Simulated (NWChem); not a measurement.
# BH3SO (SMILES OBS) at r2SCAN/STO-3G

What is the vertical ionisation energy of BH3SO at r2SCAN/STO-3G? 

Program for the calculation: NWChem 7.3.0.

6 further runs of the same task are left out: 1 that didn't finish, 5 set aside as unsound or not needed.

**1. The structure to begin with**

BH3SO has 6 atoms, charge 0, and is taken as a singlet. SMILES: `OBS`. The coordinates come from a PBE0-D4/def2-TZVP relaxation. This is one conformer, not always the lowest.

Bond lengths: O1–B2 1.351 Å, B2–S3 1.813 Å, O1–H4 0.961 Å, B2–H5 1.193 Å, S3–H6 1.340 Å. Angles: O1–B2–S3 121.4°, O1–B2–H5 118.0°, S3–B2–H5 120.6°, B2–O1–H4 115.3°, B2–S3–H6 96.0°.

**2. The energy at r2SCAN/STO-3G**

work.nw

```
START work
TITLE "BH3OS energy"
memory 2200 mb

GEOMETRY units angstroms noautosym nocenter noautoz
 O     -1.104400    -0.090400    -1.001800
 B      0.054600     0.169700    -0.358100
 S      0.336900    -0.392500     1.342100
 H     -1.753100    -0.587100    -0.495400
 H      0.894300     0.783600    -0.941900
 H      1.571700     0.116600     1.455100
END

BASIS "ao basis" spherical bse
 * library STO-3G
END

DFT
 xc r2scan
 mult 1
 grid fine
 convergence energy 1e-08
 maxiter 100
 mulliken
 print low
END

TASK dft energy
```

Launch:

```console
nwchem work.nw > work.out
```

Output:

```text
[...]
 d= 0,ls=0.0,diis     1   -494.2165459479 -5.83D+02  7.58D-02  4.72D-01     0.3
[...]
 d= 0,ls=0.0,diis     9   -494.3055154906 -4.86D-09  1.80D-06  7.46D-10     1.6
         Total DFT energy =     -494.305515490566
      One electron energy =     -861.139565125277
           Coulomb energy =      317.689932605528
    Exchange-Corr. energy =      -39.624757880438
 Nuclear repulsion energy =       88.768874909621
[...]
      Total Density - Mulliken Population Analysis
     ---------------------------------------------
    Atom       Charge   Shell Charges
 -----------   ------   -------------------------------------------------------
    1 O    8     8.30   2.00  1.82  4.48
    2 B    5     4.91   1.99  0.94  1.98
    3 S   16    15.98   2.00  2.00  5.95  1.87  4.16
    4 H    1     0.76   0.76
    5 H    1     1.06   1.06
    6 H    1     0.99   0.99
[...]
```

Run time: 2.2 s. Hardware: 1 thread of Intel Xeon Platinum 8488C (Sapphire Rapids), shared host; peak memory 0.11 GiB.

**3. The doublet cation**

mol.nw

```
start mol
title "BH3OS energy"
memory total 2200 mb
charge 1
geometry units au noautosym nocenter noautoz
O     -2.08701353    -0.17083124    -1.89312763
B      0.10317905     0.32068652    -0.67671093
S      0.63664873    -0.74171750     2.53620143
H     -3.31287887    -1.10945821    -0.93617032
H      1.68998207     1.48078939    -1.77993304
H      2.97008255     0.22034207     2.74974048
end
basis "ao basis" spherical bse
* library STO-3G
end
dft
xc r2scan
mult 2
grid fine
convergence energy 1e-08
iterations 100
mulliken
print low
end
task dft energy
```

Launch:

```console
nwchem mol.nw > mol.out
```

Output:

```text
[...]
 d= 0,ls=0.0,diis     1   -493.8778773378 -5.83D+02  5.80D-02  2.00D-01     0.4
[...]
 d= 0,ls=0.0,diis    13   -494.0267627163 -4.54D-10  4.21D-07  3.89D-11     3.6
[...]
         Total DFT energy =     -494.026762716309
      One electron energy =     -849.714479425985
           Coulomb energy =      306.003703895077
    Exchange-Corr. energy =      -39.084855743450
 Nuclear repulsion energy =       88.768868558049
[...]
      Total Density - Mulliken Population Analysis
     ---------------------------------------------
    Atom       Charge   Shell Charges
 -----------   ------   -------------------------------------------------------
    1 O    8     8.17   2.00  1.85  4.32
    2 B    5     4.80   1.99  0.94  1.87
    3 S   16    15.53   2.00  2.00  5.95  1.90  3.68
    4 H    1     0.68   0.68
    5 H    1     0.97   0.97
    6 H    1     0.86   0.86
[...]
      <S2> =      0.7631 (Exact =     0.7500)
[...]
```

It took 4.2 s on 1 thread of Intel Xeon Platinum 8488C (Sapphire Rapids), shared host; peak memory 0.11 GiB.

**4. Results**

At r2SCAN/STO-3G:

| quantity | value |
| --- | --- |
| singlet BH3SO: total energy | -494.30552 Eh |
| doublet cation: total energy | -494.02676 Eh |
| doublet cation: ⟨S²⟩ | 0.763 |
| vertical ionisation energy (to the doublet cation) | 7.585 eV |

What this shows: Removing an electron at fixed nuclei costs 7.59 eV (175 kcal/mol). In a minimal basis such a difference can be off by several eV, whatever the method. Mulliken charges (singlet BH3SO) run from -0.30 on O1 to +0.24 on H4.
